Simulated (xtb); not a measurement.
# doublet C3H5NO+: a chain of runs

Aim: a geometry optimisation (doublet C3H5NO+, GFN0-xTB), then vibrational wavenumbers (doublet C3H5NO+, GFN0-xTB) of C3H5NO. 

The calculation is run with xtb 6.7.1.

6 further runs of the same task are left out: 6 set aside as unsound or not needed.

## Step 1: Starting point

C3H5NO+: 10 atoms, total charge +1, spin state doublet. As SMILES of the parent species, `C1=NCOC1`. The shape comes from a force field and isn't a relaxed structure. This is one conformer, not always the lowest. That shape belongs to the parent species and isn't relaxed for this state. The run starts from this shape.

Bond lengths: C1–N2 1.255 Å, N2–C3 1.446 Å, C3–O4 1.495 Å, C1–C5 1.477 Å, O4–C5 1.445 Å, C1–H6 1.172 Å, C3–H7 1.074 Å, C3–H8 1.132 Å, C5–H9 1.048 Å, C5–H10 1.121 Å. Some angles: C1–N2–C3 98.8°, N2–C1–C5 121.8°, N2–C3–O4 115.7°, C3–O4–C5 100.5°, C1–C5–O4 103.0°, N2–C1–H6 121.4°, C5–C1–H6 116.7°, N2–C3–H7 113.5°, N2–C3–H8 111.2°, O4–C3–H7 107.2°.

## Step 2: A geometry optimisation at GFN0-xTB (run 1)

input.xyz reads:

```xyz
10

C     -0.866200     0.484700     0.328000
N     -1.026300    -0.726900     0.612600
C      0.224800    -1.240100     0.101600
O      1.156200    -0.221900    -0.473200
C      0.339900     0.967000    -0.376000
H     -1.703600     1.277400     0.540400
H      0.102600    -2.011100    -0.636400
H      0.853800    -1.685600     0.931000
H      0.126300     1.402900    -1.304400
H      0.875500     1.702600     0.279400
```

On the command line:

```console
$ xtb input.xyz --opt vtight --gfn0 -v --chrg 1 --uhf 1 -P 1 > out.txt
```

The program printed:

```text
* xtb version 6.7.1
[...]
[WARNING] Please study the warnings concerning your input carefully
-1- prog_main_parseArguments: The use of '--gfn0' is discouraged, please use '--gfn 0' next time
########################################################################
[...]
          :  # basis functions                  30          :
[...]
          :  # electrons                        27          :
[...]
 Zeroth order Hamiltonian       ...        0 min,  0.000 sec ( 16.426%)
[...]
   *** GEOMETRY OPTIMIZATION CONVERGED AFTER 9 ITERATIONS ***
[...]
         ::                     SUMMARY                     ::
         :::::::::::::::::::::::::::::::::::::::::::::::::::::
         :: total energy             -13.536181920326 Eh    ::
         :: gradient norm              0.000036208993 Eh/a0 ::
         :: HOMO-LUMO gap              3.055838084569 eV    ::
         ::.................................................::
         :: HOMO orbital eigv.       -10.792678354906 eV    ::
         :: LUMO orbital eigv.        -7.736840270337 eV    ::
         ::.................................................::
         :: H0 energy                -15.007785926248 Eh    ::
         :: repulsion energy           0.173644130824 Eh    ::
         :: electrostat energy         1.346925012070 Eh    ::
         :: -> Gsolv                   0.000000000000 Eh    ::
         ::    -> Gsasa                0.000000000000 Eh    ::
         ::    -> Gshift               0.000000000000 Eh    ::
         :: dispersion energy         -0.001932970470 Eh    ::
         :: short-range corr.         -0.047032166502 Eh    ::
[...]
        14        1.0000           -0.3966236             -10.7927 (HOMO)
        15                         -0.2843236              -7.7368 (LUMO)
[...]
     #   Z          covCN         q      C6AA      α(0)
     1   6          2.977     0.284    23.402     7.910
     2   7          1.854    -0.499    34.095     8.687
     3   6          3.863     0.452    16.023     5.763
     4   8          1.712    -0.255    18.080     5.753
     5   6          3.806     0.014    22.766     6.875
     6   1          0.925     0.220     1.004     1.567
     7   1          0.923     0.173     1.247     1.746
     8   1          0.923     0.173     1.247     1.747
     9   1          0.923     0.220     1.005     1.568
    10   1          0.923     0.220     1.005     1.568
[...]
     #   Z sym  total        # sym  WBO       # sym  WBO       # sym  WBO
 ---------------------------------------------------------------------------
     1   6      3.887 --     2      1.809     5      1.022     6      0.967
     2   7      2.949 --     1      1.809     3      0.999
     3   6      3.924 --     4      1.053     2      0.999     7      0.910
                             8      0.910
     4   8      2.411 --     5      1.054     3      1.053
     5   6      3.950 --     4      1.054     1      1.022     9      0.908
                            10      0.908
     6   1      0.998 --     1      0.967
     7   1      1.003 --     3      0.910
     8   1      1.003 --     3      0.910
     9   1      0.997 --     5      0.908
    10   1      0.997 --     5      0.908
 ---------------------------------------------------------------------------
[...]
          | TOTAL ENERGY              -13.536181920326 Eh   |
          | GRADIENT NORM               0.000036208993 Eh/α |
          | HOMO-LUMO GAP               3.055838084569 eV   |
           -------------------------------------------------
[...]
```

Standard error:

```text
normal termination of xtb
```

It took 0.038 s on 1 thread of Arm Neoverse V1, shared host.

Step by step:

```csv
step,energy from the first frame kept (eV)
0,0.0000
1,-0.6688
2,-0.8290
3,-0.8370
4,-0.8382
5,-0.8384
6,-0.8384
7,-0.8384
8,-0.8384
```

After the run. Bond lengths: C1–N2 1.276 Å, N2–C3 1.422 Å, C3–O4 1.377 Å, C1–C5 1.491 Å, O4–C5 1.383 Å, C1–H6 1.086 Å, C3–H7 1.100 Å, C3–H8 1.100 Å, C5–H9 1.102 Å, C5–H10 1.102 Å. Some angles: C1–N2–C3 108.2°, N2–C1–C5 110.5°, N2–C3–O4 108.8°, C3–O4–C5 108.7°, C1–C5–O4 103.9°, N2–C1–H6 121.3°, C5–C1–H6 128.3°, N2–C3–H7 111.0°, N2–C3–H8 111.0°, O4–C3–H7 109.3°.

## Step 3: Cation: vibrational wavenumbers at GFN0-xTB (run 2)

.CHRG reads:

```
1
```

.UHF reads:

```
1
```

geom.xyz reads:

```xyz
10
start
C     -0.94159     0.56744     0.33112
N     -0.94562    -0.68546     0.57373
C      0.28199    -1.23161     0.10892
O      1.03848    -0.21901    -0.43688
C      0.33129     0.96541    -0.33613
H     -1.78427     1.19614     0.60141
H      0.10658    -2.00574    -0.65230
H      0.84149    -1.70106     0.93118
H      0.21036     1.37960    -1.34970
H      0.94430     1.68328     0.23164
```

On the command line:

```console
$ xtb geom.xyz --gfn 0 -v --hess > geom.out 2> xtb.err
```

The program printed, cut to the lines that bear on the results:

```text
* xtb version 6.7.1
[...]
          :  # basis functions                  30          :
[...]
          :  # electrons                        27          :
[...]
 Zeroth order Hamiltonian       ...        0 min,  0.000 sec ( 18.015%)
[...]
         ::                     SUMMARY                     ::
         :::::::::::::::::::::::::::::::::::::::::::::::::::::
         :: total energy             -13.536181920357 Eh    ::
         :: gradient norm              0.000032572498 Eh/a0 ::
         :: HOMO-LUMO gap              3.055853300901 eV    ::
         ::.................................................::
         :: HOMO orbital eigv.       -10.792679249139 eV    ::
         :: LUMO orbital eigv.        -7.736825948238 eV    ::
         ::.................................................::
         :: H0 energy                -15.007786763910 Eh    ::
         :: repulsion energy           0.173644782959 Eh    ::
         :: electrostat energy         1.346925133896 Eh    ::
         :: -> Gsolv                   0.000000000000 Eh    ::
         ::    -> Gsasa                0.000000000000 Eh    ::
         ::    -> Gshift               0.000000000000 Eh    ::
         :: dispersion energy         -0.001932970537 Eh    ::
         :: short-range corr.         -0.047032102765 Eh    ::
[...]
        14        1.0000           -0.3966237             -10.7927 (HOMO)
        15                         -0.2843231              -7.7368 (LUMO)
[...]
 projected vibrational frequencies (cm⁻¹)
eigval :       -0.00    -0.00     0.00     0.00     0.00     0.00
eigval :      248.11   354.62   681.97   743.44   787.30   796.44
eigval :      880.31   909.84   949.47   957.52  1017.79  1065.38
Molecule has the following symmetry elements: (sigma)
It seems to be the Cs point group
eigval :     1087.46  1128.18  1179.17  1233.03  1330.44  1333.59
eigval :     1533.79  2946.43  2966.26  2971.22  2991.65  3127.54
 reduced masses (amu)
[...]
          | TOTAL ENERGY              -13.536181920357 Eh   |
          | TOTAL ENTHALPY            -13.455132318668 Eh   |
          | TOTAL FREE ENERGY         -13.487396232499 Eh   |
          | GRADIENT NORM               0.000032572498 Eh/α |
[...]
```

Standard error:

```text
normal termination of xtb
```

It also wrote vibspectrum:

```text
$vibrational spectrum
#  mode     symmetry     wave number   IR intensity    selection rules
#                         cm**(-1)      (km*mol⁻¹)        IR
     1                      -0.00         0.00000          -
     2                      -0.00         0.00000          -
     3                       0.00         0.00000          -
     4                       0.00         0.00000          -
     5                       0.00         0.00000          -
     6                       0.00         0.00000          -
     7        a            248.11        40.27394         YES
     8        a            354.62        32.05510         YES
     9        a            681.97        25.56157         YES
    10        a            743.44         5.39907         YES
    11        a            787.30        19.29753         YES
    12        a            796.44         1.77542         YES
    13        a            880.31         4.72201         YES
    14        a            909.84         6.28721         YES
    15        a            949.47        19.03146         YES
    16        a            957.52         5.69734         YES
    17        a           1017.79         1.08398         YES
    18        a           1065.38        15.17116         YES
    19        a           1087.46         4.96446         YES
    20        a           1128.18         8.32717         YES
    21        a           1179.17         8.67244         YES
    22        a           1233.03        13.60112         YES
    23        a           1330.44        12.33657         YES
    24        a           1333.59         0.31413         YES
    25        a           1533.79         3.03127         YES
    26        a           2946.43        75.58900         YES
    27        a           2966.26        86.51125         YES
    28        a           2971.22       233.88782         YES
    29        a           2991.65        97.96861         YES
    30        a           3127.54       125.39315         YES
$end
```

Wall time 0.099 s (1 thread of Arm Neoverse V1, shared host).

## Step 4: Outcome

| quantity | value |
| --- | --- |
| run 1, GFN0-xTB: total energy at the end | -13.53618 Eh |
| run 1, GFN0-xTB: HOMO energy (partly filled) | -10.79 eV |
| run 1, GFN0-xTB: LUMO energy | -7.74 eV |
| run 1, GFN0-xTB: dispersion energy | -5.08 kJ/mol |
| run 1, GFN0-xTB: mean polarisability (D4 model) | 43.2 bohr³ |
| cation: total energy | -13.53618 Eh |
| cation: HOMO energy (partly filled) | -10.79 eV |
| cation: LUMO energy | -7.74 eV |
| cation: dispersion energy | -5.08 kJ/mol |
| cation: mean polarisability (D4 model) | 43.2 bohr³ |
| cation: lowest harmonic wavenumber | 248 cm⁻¹ |
| cation: highest harmonic wavenumber | 3128 cm⁻¹ |
| cation: zero-point energy | 198.7 kJ/mol |

What this shows: The optimisation (run 1, GFN0-xTB) took 9 steps and changed the energy by -0.838 eV. All 24 modes (cation) are real, so the shape is a minimum at this level.
